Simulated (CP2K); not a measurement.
# C3H4Cl (SMILES [H]/[C]=C\CCl): PM6, part 2 of 2

CP2K 2026.2.

### 3 The singlet anion

molecule.xyz reads:

```xyz
8

C      0.493260     1.470160    -0.613980
C      0.144160     0.653920     0.321940
C     -0.104080    -0.831560     0.145690
Cl    -1.823360    -1.204020     0.473200
H      0.708240     1.468810    -1.656450
H     -0.012390     0.997560     1.338080
H      0.484650    -1.402410     0.863180
H      0.109530    -1.152460    -0.871650
```

qs.inp reads:

```
&GLOBAL
 PROJECT_NAME qs
 RUN_TYPE ENERGY_FORCE
 PRINT_LEVEL MEDIUM
&END GLOBAL

&FORCE_EVAL
 METHOD QUICKSTEP
 &DFT
  CHARGE -1
  MULTIPLICITY 1
  # Quickstep
  &QS
   METHOD PM6
   EPS_DEFAULT 1.0E-10
   &SE
    &COULOMB
     CUTOFF [angstrom] 50
     RC_RANGE [angstrom] 0
    &END COULOMB
    &EXCHANGE
     CUTOFF [angstrom] 50
     RC_RANGE [angstrom] 0
    &END EXCHANGE
   &END SE
  &END QS
  # cluster boundary conditions
  &POISSON
   PERIODIC NONE
   POISSON_SOLVER ANALYTIC
  &END POISSON
  # SCF settings
  &SCF
   SCF_GUESS ATOMIC
   EPS_SCF 1.0E-07
   MAX_SCF 80
   ADDED_MOS 4
   &DIAGONALIZATION
    ALGORITHM STANDARD
   &END DIAGONALIZATION
   &MIXING
    METHOD DIRECT_P_MIXING
    ALPHA 0.4
   &END MIXING
  &END SCF
  &PRINT
   &MOMENTS
    PERIODIC F
    REFERENCE COM
    MAX_MOMENT 1
   &END MOMENTS
   &MO ON
    ENERGIES T
    OCCUPATION_NUMBERS T
    NDIGITS 6
    &EACH
     QS_SCF 0
    &END EACH
    ADD_LAST NUMERIC
   &END MO
   &HIRSHFELD OFF
   &END HIRSHFELD
  &END PRINT
 &END DFT
 &SUBSYS
  &CELL
   ABC [angstrom] 18.5 18.9 19
   PERIODIC NONE
  &END CELL
  &TOPOLOGY
   COORD_FILE_NAME molecule.xyz
   COORD_FILE_FORMAT XYZ
   &CENTER_COORDINATES
   &END CENTER_COORDINATES
  &END TOPOLOGY
 &END SUBSYS
 &PRINT
  &FORCES ON
  &END FORCES
 &END PRINT
&END FORCE_EVAL
```

Launch:

```sh
OMP_NUM_THREADS=1 cp2k.psmp -i qs.inp -o qs.out
```

Output:

```text
CP2K| version string:                                       CP2K version 2026.2
 CP2K| Input file name                                                    qs.inp

 GLOBAL| Basis set file name                                           BASIS_SET
 GLOBAL| Potential file name                                           POTENTIAL
 GLOBAL| Coordinate file name                                       molecule.xyz
 GLOBAL| Method name                                                        CP2K
 GLOBAL| Project name                                                         qs
 GLOBAL| Run type                                                   ENERGY_FORCE
 GLOBAL| FFT library                                                       FFTW3
 GLOBAL| Diagonalization library                                       ScaLAPACK
 GLOBAL| Global print level                                               MEDIUM
 GLOBAL| Total number of message passing processes                             1
 GLOBAL| Number of threads for this process                                    1
 GLOBAL| CPU model name                          AMD EPYC 7R43 64-Core Processor

 CELL| Volume [angstrom^3]:                                          6643.350000
 CELL| Vector a [angstrom]:      18.500     0.000     0.000   |a| =    18.500000
 CELL| Vector b [angstrom]:       0.000    18.900     0.000   |b| =    18.900000
 CELL| Vector c [angstrom]:       0.000     0.000    19.000   |c| =    19.000000
 CELL| Angle (b,c), alpha [degree]:                                    90.000000
 CELL| Angle (a,c), beta  [degree]:                                    90.000000
 CELL| Angle (a,b), gamma [degree]:                                    90.000000
 CELL| Numerically orthorhombic:                                             YES
 CELL| Periodicity                                                          NONE

 GENERATE|  Preliminary Number of Bonds generated:                             0
 GENERATE|  Achieved consistency in connectivity generation.

                                   2008 - 2015

 SEMIEMPIRICAL|                             Coulomb Integral cutoff/taper values
 SEMIEMPIRICAL| Cutoff [a.u.]                                             94.486
 SEMIEMPIRICAL| Taper  [a.u.]                                             94.486
 SEMIEMPIRICAL| Range  [a.u.]                                              0.000

 SEMIEMPIRICAL|                            Exchange Integral cutoff/taper values
 SEMIEMPIRICAL| Cutoff [a.u.]                                             94.486
 SEMIEMPIRICAL| Taper  [a.u.]                                             94.486
 SEMIEMPIRICAL| Range  [a.u.]                                              0.000

 ATOMIC KIND INFORMATION

  1. Atomic kind: C                                     Number of atoms:       3

     Orbital Basis Set                                             Carbon_STO-6G

       Number of orbital shell sets:                                           2
       Number of orbital shells:                                               2
       Number of primitive Cartesian functions:                               12
       Number of Cartesian basis functions:                                    4
       Number of spherical basis functions:                                    4
       Norm type:                                                              2

     AE Potential information for                                         Carbon
       Gaussian exponent of the core charge distribution:               3.373250
       Electronic configuration (s p d ...):                       2   2   0   0

  2. Atomic kind: Cl                                    Number of atoms:       1

     Orbital Basis Set                                           Chlorine_STO-6G

       Number of orbital shell sets:                                           3
       Number of orbital shells:                                               3
       Number of primitive Cartesian functions:                               18
       Number of Cartesian basis functions:                                   10
       Number of spherical basis functions:                                    9
       Norm type:                                                              2

     AE Potential information for                                       Chlorine
       Gaussian exponent of the core charge distribution:               2.040608
       Electronic configuration (s p d ...):                       2   5   0   0

  3. Atomic kind: H                                     Number of atoms:       4

     Orbital Basis Set                                           Hydrogen_STO-6G

       Number of orbital shell sets:                                           1
       Number of orbital shells:                                               1
       Number of primitive Cartesian functions:                                6
       Number of Cartesian basis functions:                                    1
       Number of spherical basis functions:                                    1
       Norm type:                                                              2

     AE Potential information for                                       Hydrogen
       Gaussian exponent of the core charge distribution:              12.500000
       Electronic configuration (s p d ...):                       1   0   0   0

 MOLECULE KIND INFORMATION

 All atoms are their own molecule, skipping detailed information

 TOTAL NUMBERS AND MAXIMUM NUMBERS

  Total number of            - Atomic kinds:                                   3
                             - Atoms:                                          8
                             - Shell sets:                                    13
                             - Shells:                                        13
                             - Primitive Cartesian functions:                 78
                             - Cartesian basis functions:                     26
                             - Spherical basis functions:                     25

  Maximum angular momentum of the orbital basis functions:                     2

 MODULE QUICKSTEP: ATOMIC COORDINATES IN ANGSTROM

   Atom Kind Element         X             Y             Z       Z(eff)     Mass
      1    1 C     6     10.300820     10.886285      9.045205   4.0000  12.0107
      2    1 C     6      9.951720     10.070045      9.981125   4.0000  12.0107
      3    1 C     6      9.703480      8.584565      9.804875   4.0000  12.0107
      4    2 Cl   17      7.984200      8.212105     10.132385   7.0000  35.4530
      5    3 H     1     10.515800     10.884935      8.002735   1.0000   1.0079
      6    3 H     1      9.795170     10.413685     10.997265   1.0000   1.0079
      7    3 H     1     10.292210      8.013715     10.522365   1.0000   1.0079
      8    3 H     1      9.917090      8.263665      8.787535   1.0000   1.0079

 SCF PARAMETERS         Density guess:                                    ATOMIC
                        --------------------------------------------------------
                        max_scf:                                              80
                        max_scf_history:                                       0
                        max_diis:                                              4
                        --------------------------------------------------------
                        eps_scf:                                        1.00E-07
                        eps_scf_history:                                0.00E+00
                        eps_diis:                                       1.00E-01
                        eps_eigval:                                     1.00E-05
                        --------------------------------------------------------
                        level_shift [a.u.]:                             0.000000
                        added MOs                                         4    0
                        --------------------------------------------------------
                        Mixing method:                           DIRECT_P_MIXING
                        --------------------------------------------------------
                        No outer SCF

 PW_GRID| Information for grid number                                          1
 PW_GRID| Cutoff [a.u.]                                                      1.0
 PW_GRID| spherical cutoff:                                                   NO
 PW_GRID|   Bounds   1             -7       7                Points:          15
 PW_GRID|   Bounds   2             -9       8                Points:          18
 PW_GRID|   Bounds   3             -9       8                Points:          18
 PW_GRID| Volume element (a.u.^3)   9.225         Volume (a.u.^3)     44831.5486
 PW_GRID| Grid span                                                    FULLSPACE

 POISSON| Solver                                                        ANALYTIC
 POISSON| Periodicity                                                       NONE

 Extrapolation method: initial_guess

 Number of electrons:                                                         24
 Number of occupied orbitals:                                                 12
 Number of molecular orbitals:                                                16

 Number of orbital functions:                                                 25
 Number of independent orbital functions:                                     25

 SCF WAVEFUNCTION OPTIMIZATION

  Step     Update method      Time    Convergence         Total energy    Change
  ------------------------------------------------------------------------------
     1 P_Mix/Diag. 0.40E+00    0.0     0.83360403       -19.0114174485 -1.90E+01
     2 P_Mix/Diag. 0.40E+00    0.0     0.52610146       -20.9491349996 -1.94E+00
     3 P_Mix/Diag. 0.40E+00    0.0     0.31252779       -22.3461538213 -1.40E+00
     4 P_Mix/Diag. 0.40E+00    0.0     0.18333538       -23.2722691549 -9.26E-01
     5 P_Mix/Diag. 0.40E+00    0.0     0.10662793       -23.8605632000 -5.88E-01
     6 P_Mix/Diag. 0.40E+00    0.0     0.07530702       -24.2256619157 -3.65E-01
     7 DIIS/Diag.  0.45E-02    0.0     0.09200068       -24.4492567571 -2.24E-01
     8 DIIS/Diag.  0.98E-03    0.0     0.00250371       -24.7918257733 -3.43E-01
     9 DIIS/Diag.  0.13E-02    0.0     0.00167597       -24.7918071049  1.87E-05
    10 DIIS/Diag.  0.16E-02    0.0     0.00773680       -24.7918088342 -1.73E-06
    11 DIIS/Diag.  0.78E-03    0.0     0.00200786       -24.7918403799 -3.15E-05
    12 DIIS/Diag.  0.22E-03    0.0     0.00056344       -24.7918431429 -2.76E-06
    13 DIIS/Diag.  0.95E-04    0.0     0.00085825       -24.7918437297 -5.87E-07
    14 DIIS/Diag.  0.25E-04    0.0     0.00012004       -24.7918439832 -2.54E-07
    15 DIIS/Diag.  0.18E-04    0.0     0.00010882       -24.7918439980 -1.48E-08
    16 DIIS/Diag.  0.88E-05    0.0     0.00004563       -24.7918440044 -6.45E-09
    17 DIIS/Diag.  0.50E-05    0.0     0.00004096       -24.7918440053 -8.72E-10
    18 DIIS/Diag.  0.16E-05    0.0     0.00001594       -24.7918440057 -3.99E-10
    19 DIIS/Diag.  0.66E-06    0.0     0.00000317       -24.7918440057 -6.06E-11
    20 DIIS/Diag.  0.48E-06    0.0     0.00000353       -24.7918440057 -8.43E-12
    21 DIIS/Diag.  0.35E-06    0.0     0.00000199       -24.7918440058 -7.50E-12
    22 DIIS/Diag.  0.35E-06    0.0     0.00000179       -24.7918440058 -7.82E-13
    23 DIIS/Diag.  0.20E-06    0.0     0.00000038       -24.7918440058 -1.72E-12
    24 DIIS/Diag.  0.15E-06    0.0     0.00000153       -24.7918440058 -1.92E-13
    25 DIIS/Diag.  0.18E-06    0.0     0.00000051       -24.7918440058  9.95E-14
    26 DIIS/Diag.  0.15E-06    0.0     0.00000025       -24.7918440058 -1.78E-13
    27 DIIS/Diag.  0.12E-06    0.0     0.00000013       -24.7918440058 -1.42E-13
    28 DIIS/Diag.  0.10E-06    0.0     0.00000018       -24.7918440058 -7.11E-14
    29 DIIS/Diag.  0.97E-07    0.0     0.00000011       -24.7918440058 -6.39E-14
    30 DIIS/Diag.  0.83E-07    0.0     0.00000010       -24.7918440058 -1.42E-14
    31 DIIS/Diag.  0.71E-07    0.0     0.00000008       -24.7918440058 -5.68E-14

  *** SCF run converged in    31 steps ***

  Core-core repulsion energy [eV]:                           1304.41146937594294
  Core Hamiltonian energy [eV]:                             -1102.46237111069581
  Two-electron integral energy [eV]:                        -1753.13896403559784
  Electronic energy [eV]:                                   -1979.03185312849473

  Total energy [eV]:                                         -674.62038375255179

  Atomic reference energy [eV]:                               676.02797236160268
  Heat of formation [kcal/mol]:                                32.45976701843415

 MO| EIGENVALUES AND OCCUPATION NUMBERS
 MO|
 MO|  Index      Eigenvalue [a.u.]        Eigenvalue [eV]             Occupation
 MO|      1              -0.845890             -23.017833               2.000000
 MO|      2              -0.761294             -20.715870               2.000000
 MO|      3              -0.631298             -17.178491               2.000000
 MO|      4              -0.472146             -12.847753               2.000000
 MO|      5              -0.378796             -10.307566               2.000000
 MO|      6              -0.360273              -9.803539               2.000000
 MO|      7              -0.329005              -8.952669               2.000000
 MO|      8              -0.259634              -7.065010               2.000000
 MO|      9              -0.233916              -6.365169               2.000000
 MO|     10              -0.230821              -6.280967               2.000000
 MO|     11              -0.136512              -3.714671               2.000000
 MO|     12              -0.048238              -1.312619               2.000000
 MO|     13               0.212749               5.789194               0.000000
 MO|     14               0.312375               8.500168               0.000000
 MO|     15               0.363903               9.902296               0.000000
 MO|     16               0.369679              10.059477               0.000000
 MO| Sum:                                                              24.000000
 MO| E(Fermi):           -0.048238 a.u.         -1.312619 eV
 MO| Band gap:            0.260987 a.u.          7.101813 eV

 POPULATION ANALYSIS

  # Atom   Element   Kind        Atomic population                    Net charge
       1      C         1                 4.699791                     -0.699791
       2      C         1                 4.189359                     -0.189359
       3      C         1                 4.167205                     -0.167205
       4      Cl        2                 7.324690                     -0.324690
       5      H         3                 0.914408                      0.085592
       6      H         3                 0.917787                      0.082213
       7      H         3                 0.902955                      0.097045
       8      H         3                 0.883805                      0.116195
 # Total charge                          24.000000                     -1.000000

 SE_DIPOLE| Dipole type                                             non-periodic
 SE_DIPOLE| Moment [a.u.]           0.91091205       2.61396418      -0.46449125
 SE_DIPOLE| Moment [Debye]          2.31530727       6.64403360      -1.18061887
 SE_DIPOLE| Derivative [a.u.]       0.00000000       0.00000000       0.00000000

 ENERGY| Total FORCE_EVAL ( QS ) energy [hartree]            -24.791844005758250

 FORCES| Atomic forces [hartree/bohr]
 FORCES|   Atom     x               y               z               |f|
 FORCES|      1  9.41934671E-03  1.03273704E-02 -2.33320997E-02   2.71986314E-02
 FORCES|      2 -2.10596900E-03  2.47928043E-03  4.43587638E-03   5.50081231E-03
 FORCES|      3  2.03094385E-02  1.08619501E-02 -3.40528452E-05   2.30316394E-02
 FORCES|      4 -2.38323626E-02 -8.39993384E-03  4.55561767E-03   2.56767219E-02
 FORCES|      5 -4.32694237E-03 -2.93078218E-03  1.45944009E-02   1.55018854E-02
 FORCES|      6 -1.12728446E-03 -3.88361759E-03  2.30934970E-03   4.65686073E-03
 FORCES|      7  1.37706079E-03 -5.72661091E-03  2.55764103E-03   6.42120678E-03
 FORCES|      8  2.86712415E-04 -2.72765639E-03 -5.08673311E-03   5.77902822E-03
 FORCES| Sum    -1.02348685E-15 -2.22044605E-16  9.43689571E-16
 FORCES| Total atomic force                                       1.40974436E-15

 MEMORY| Estimated peak process memory [MiB]                                 188

 -------------------------------------------------------------------------------
 ----                             MULTIGRID INFO                            ----
 -------------------------------------------------------------------------------
 total grid count     :          1332              cutoff [a.u.]            1.00

 -------------------------------------------------------------------------------
 -                                                                             -
 -                                T I M I N G                                  -
 -                                                                             -
 -------------------------------------------------------------------------------
 SUBROUTINE                       CALLS  ASD         SELF TIME        TOTAL TIME
                                MAXIMUM       AVERAGE  MAXIMUM  AVERAGE  MAXIMUM
 CP2K                                 1  1.0    0.005    0.005    0.078    0.078
 qs_forces                            1  2.0    0.000    0.000    0.064    0.064
 qs_energies                          1  3.0    0.000    0.000    0.062    0.062
 scf_env_do_scf                       1  4.0    0.000    0.000    0.060    0.060
 scf_env_do_scf_inner_loop           31  5.0    0.001    0.001    0.060    0.060
 qs_scf_new_mos                      31  6.0    0.000    0.000    0.044    0.044
 calculate_dm_sparse                 31  7.0    0.000    0.000    0.025    0.025
 cp_dbcsr_plus_fm_fm_t               31  8.0    0.000    0.000    0.025    0.025
 dbcsr_multiply_generic              31  9.0    0.001    0.001    0.019    0.019
 rebuild_ks_matrix                   32  6.9    0.000    0.000    0.013    0.013
 build_se_fock_matrix                32  7.9    0.000    0.000    0.012    0.012
 qs_ks_update_qs_env                 31  6.0    0.000    0.000    0.012    0.012
 make_m2s                            62 10.0    0.001    0.001    0.011    0.011
 build_fock_matrix_coulomb           32  8.9    0.002    0.002    0.009    0.009
 eigensolver_simple                  31  7.0    0.001    0.001    0.007    0.007
 -------------------------------------------------------------------------------

 -------------------------------------------------------------------------------
```

It took 1.2 s on 1 thread of AMD EPYC 7R43 (Zen 3), shared host; peak memory 0.18 GiB.

### 4 Outcome

The summary covers parts 1 to 2.

At PM6:

| quantity | value |
| --- | --- |
| doublet C3H4Cl: total energy | -24.76869 Eh |
| doublet C3H4Cl: dipole moment | 1.88 D |
| doublet C3H4Cl: HOMO energy (highest over α and β) | -10.06 eV |
| doublet C3H4Cl: LUMO energy (lowest over α and β) | 0.00 eV |
| doublet C3H4Cl: heat of formation at this unrelaxed shape | 47.0 kcal/mol |
| doublet C3H4Cl: largest force on an atom | 1.882 eV/Å |
| singlet anion: total energy | -24.79184 Eh |
| singlet anion: HOMO energy | -1.31 eV |
| singlet anion: LUMO energy | 5.79 eV |
| singlet anion: HOMO–LUMO gap | 7.10 eV |
| singlet anion: heat of formation at this unrelaxed shape | 32.5 kcal/mol |
| singlet anion: largest force on an atom | 1.399 eV/Å |
| vertical electron affinity (to the singlet anion) | 0.630 eV |

What this shows: At fixed nuclei the extra electron is bound by 0.63 eV (60.8 kJ/mol). The largest force (doublet C3H4Cl) is 1.88 eV/Å: the shape isn't a stationary point for this species at this level. A minimal valence basis can't be trusted even for the sign of an electron affinity.
